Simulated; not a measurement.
Input (wB97X/def2-TZVPD):

Input:
```yaml
crystal:
  periodic: [false, false, false]
  atoms:
    - {symbol: O, position_ang: [-1.66114469, 0.13057589, 0.03706797]}
    - {symbol: C, position_ang: [-0.58344504, -0.40829064, -0.06362926]}
    - {symbol: S, position_ang: [1.04936424, 0.08782104, 0.00532698]}
basis:
  gaussian:
    orbitals: def2-TZVPD
hamiltonian:
  xc: {name: wB97X}
```

Output:

```
WARN dft: RAYON_NUM_THREADS=1 ignored (pool sized by the plan → 1); use --threads N
Functional definition: wB97X
integrals: 0.05 GiB planned
654 factors; their error is unknown
integrals: 0.08 GiB planned
159 factors; integrals over basis functions are off by at most 8.4e-5 eV
mean field: 0.45 GiB planned
mean field evaluation 1: about -13915.7048 eV, gradient 4.1e1 eV
mean field evaluation 2: about -13909.6867 eV, gradient 7.4e1 eV
mean field evaluation 4: about -13918.6162 eV, gradient 2.9e0 eV
mean field evaluation 8: about -13918.6358 eV, gradient 4.5e-2 eV
mean field evaluation 16: about -13918.6598 eV, gradient 1.0e-4 eV
mean field -13918.65984374 eV, -511.5013148509 hartree, gradient 2.6e-5 eV, S^2 0.000000; 0 other end points of the search recorded, 0 dependent functions left out
reference -13918.65980217 eV, -511.5013133232 hartree; 15, 15 occupied and 108, 108 virtual orbitals, 654 factors
Total energy: -13918.65980217 eV, -511.5013133232 hartree
```
